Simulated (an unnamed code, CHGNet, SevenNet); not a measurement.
## Chalcopyrite AgGaS2: lattice parameter c by level of theory

No measured value is used here.

```csv
level (code),value (Å)
CHGNet 0.3.0 (CHGNet),10.543
CHGNet-r²SCAN (CHGNet),10.193
SevenNet-l3i5 (SevenNet),10.600
LDA (unnamed code),10.432
PBE (unnamed code),10.622
PBEsol (unnamed code),10.497
r²SCAN (unnamed code),10.389
HSE06 (unnamed code),10.461
```

Cutoffs and k meshes differ between the levels. The unnamed code's density-functional and Hartree–Fock values are scalar-relativistic unless marked +SOC, with PAW data made under PBE.

Machine-learned potentials (CHGNet 0.3.0, CHGNet-r²SCAN, SevenNet-l3i5) are trained on DFT data, which may include these solids.

The unnamed code is a quantum-chemistry and plane-wave program.
